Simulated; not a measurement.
**Worked example: the enthalpy of C4H10 + N2H4 → C4H11N + NH3**

Gas-phase species: C4H10 (isobutane) `CC(C)C`, singlet; N2H4 (hydrazine) `NN`, singlet; C4H11N (tert-butylamine) `CC(C)(C)N`, singlet; NH3 `N`, singlet. The partners trade H for NH2: C–H and N–NH2 bonds give way to C–NH2 and N–H.

Shapes, held fixed at every level: PBE0-D4/def2-TZVP. Flexible molecules stand in one conformer, not always the lowest. Programs: an electronic-structure code. The zero-point and thermal terms to 298 K, harmonic and unscaled (PBE0-D4/def2-TZVP), stand in the table.

At CCSD(T)/CBS estimate; 1 Eh = 2625.50 kJ/mol:

| species | energy (Eh) | H(298 K) − E (kJ/mol) | tabulated ΔfH (kJ/mol) |
| --- | --- | --- | --- |
| C4H10 | -158.243972 | 362.7 | -135.4 |
| N2H4 | -111.764707 | 152.1 | +95.5 |
| C4H11N | -213.548118 | 410.4 | -121.0 |
| NH3 | -56.508800 | 100.5 | -45.6 |

Problem. Work out the reaction enthalpy at 298 K from the calculation and from the table of heats.

Solution. 
1. Electronic: (-213.548118) + (-56.508800) − [(-158.243972) + (-111.764707)] = -0.048239 Eh = -126.7 kJ/mol.
2. Zero-point and thermal: (410.4) + (100.5) − [(362.7) + (152.1)] = -3.9 kJ/mol.
3. Computed ΔH = -130.6 kJ/mol.
4. From the heats of formation (Active Thermochemical Tables, CRC Handbook of Chemistry and Physics): (-121.0) + (-45.6) − [(-135.4) + (95.5)] = -126.7 kJ/mol.
5. Computed less tabulated: -3.9 kJ/mol. Tabulated heats carry uncertainties of their own.

The CBS estimate extrapolates MP2 from def2-TZVPP and def2-QZVPP and adds CCSD(T) − MP2 in the triple-zeta set, cores frozen.

Time and hardware: 12 timed runs behind this (inputs of 4 to 16 atoms) needed 1.6 s to 10 min of wall time each (median 26 s), on 2 to 4 threads of AMD EPYC 7R13 or Intel Xeon 6975P-C (where recorded). For example: CCSD(T)/def2-TZVPP single point (4 runs, 4 to 16 atoms), 1.6 s to 10 min each on 2 to 4 threads; CCSD(T)/def2-QZVPP single point (2 runs, 4 to 6 atoms), 10 s to 3.7 min each on 2 threads. Each time covers all that its run computed. Some hosts were shared with other jobs. The program was a development build.
